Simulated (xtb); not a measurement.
Input for xtb (the 1-fluorovinyl radical at a fixed geometry, set to a sextet, a highly excited state; its ground state is a doublet):
```
$ xtb mol.xyz --gfn 2 --chrg 0 --uhf 5 --json

# file mol.xyz
5

C      0.01269615     0.41171885    -0.01137087
C      1.19873388    -0.11100266    -0.02785296
F     -1.19104254    -0.12604551     0.03401395
H      1.37985501    -1.18518672    -0.00369633
H      2.07094770     0.51529918    -0.06708620
```

### Question
Predict the partial charges in atom order from xtb with GFN2-xTB.

### Answer
C1 -0.10, C2 -0.02, F3 -0.06, H4 0.12, H5 0.05

### Question
What is the computed total energy (GFN2-xTB)?

### Answer
-9.090175 Ha

### Question
Predict the dipole moment from GFN2-xTB.

### Answer
2.04 D
